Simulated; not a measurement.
Trial structure: [BCl3]+, multiplicity 2.

```xyz
4

B     -0.0323     0.0135    -0.0113
Cl     1.6562    -0.2646    -0.4151
Cl    -0.5965    -0.6823     1.4732
Cl    -1.0274     0.9334    -1.0468
```
Charge +1, spin multiplicity 2.

Calculation: PBE0/def2-TZVP, unrestricted.

After 15 energy evaluations the energy has fallen by 4.75 kJ/mol and the intended bonds are there, in a shape that is planar with angles of 98°, 131° and 131°. The end point (C2v): minimum.

Final geometry:
Bonds (Å): B1–Cl2 1.761, B1–Cl3 1.761, B1–Cl4 1.664; angles (°): Cl2–B1–Cl3 97.6, Cl2–B1–Cl4 131.2, Cl3–B1–Cl4 131.2.

No other multiplicity that converged ends lower. At the end point <S²> = 0.76. Bonds are judged by distance (1.2 times the sum of covalent radii, 1.32 for bridging hydrogen, 1.5 where pieces are held stiffly; atoms across a flat four-ring of two O, N, S or halogen bridges, and doubly bridged s-block atoms, are not joined).
